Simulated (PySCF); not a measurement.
Gas-phase reaction: 2 C3H8 ⇌ C4H8 (1-butene) + 2 CH4

Computed with PySCF (xtb for GFN2) and rigid-rotor harmonic-oscillator thermochemistry at 1 bar. 'Table' is the NASA 1993 thermochemical table (part measured, part estimated). † marks an energy on the PBE0/def2-TZVP geometry and frequencies; other levels use their own. MP2 and CCSD(T) freeze the core. 6-31G* has spherical d functions here. All species are closed-shell singlets. B3LYP is the form with VWN-RPA correlation. MP2 isn't extrapolated to the basis-set limit. CCSD(T) isn't extrapolated to the basis-set limit.

| level | ΔH°(298 K), kJ |
|---|---|
| table | 59.6 |
| B3LYP/6-31G* | 67.9 |
| B3LYP/def2-TZVP† | 48.8 |
| CCSD(T)/def2-SVP† | [?] |
| GFN2-xTB | [?] |
| M06-2X/def2-TZVP† | 67.2 |
| MP2/def2-TZVPP† | 69.8 |
| PBE/def2-TZVP† | [?] |
| PBE0/def2-SVP† | 89.6 |
| LDA/def2-TZVP† | 98.5 |
| ωB97M-V/def2-TZVP† | 67.1 |
| ωB97X-V/def2-TZVP† | [?] |

### Question
What belongs in the gaps?

### Answer

- CCSD(T)/def2-SVP†, ΔH°(298 K), kJ: 73.6
- GFN2-xTB, ΔH°(298 K), kJ: 105.6
- PBE/def2-TZVP†, ΔH°(298 K), kJ: 63.4
- ωB97X-V/def2-TZVP†, ΔH°(298 K), kJ: 76.7
